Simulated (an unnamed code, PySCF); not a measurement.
Species: sum formula BSiH₂F₂, net charge 0, doublet state. It need not be the lowest isomer of its formula. SMILES: FB(F)[SiH2]
Coordinates optimised at B3LYP-D3(BJ)/def2-TZVP (unnamed code):
```xyz
6

F      1.3555    -0.9579     0.1600
B      0.5236     0.0707     0.0619
F      1.0654     1.2815     0.0573
Si    -1.4340    -0.1942    -0.1843
H     -2.0071    -1.4959     0.2137
H     -2.3239     0.9494     0.1015
```
Charge 0, spin multiplicity 2.


Property: enthalpy of formation at 298 K (from the atomisation energy, B3LYP-D3(BJ)/def2-TZVP harmonic zero-point and thermal terms from PySCF, and the atoms' enthalpies of formation in the G2/97 table, which holds older values for B and Si; no spin-orbit terms, and no core term in the frozen-core levels), in kJ/mol. Correlated levels leave the core frozen unless marked. UHF or UKS for open shells. No spin-orbit coupling. Non-relativistic. The coupled-cluster limit lacks core correlation, which all-electron functionals hold. CBS marks a two-point X^-3 extrapolation of the correlation energy; Hartree-Fock from the larger set.

```tsv
level	program	enthalpy of formation at 298 K (kJ/mol)	minus last row
HF/6-31G*	unnamed code	-11.8	515.8
HF/aug-cc-pV(D+d)Z	unnamed code	36.9	564.5
HF/aug-cc-pV(Q+d)Z	unnamed code	-26.9	500.7
revPBE-D3(BJ)/def2-TZVPD	unnamed code + dftd3	-503.1	24.5
PBE0-D3(BJ)/def2-TZVP	unnamed code + dftd3	-527.6	0.0
SCS-MP2/6-31G	unnamed code	-126.1	401.5
CCSD(T)/CBS(aug-cc-pV(T+d)Z,aug-cc-pV(Q+d)Z)	unnamed code	-527.6	0.0
```
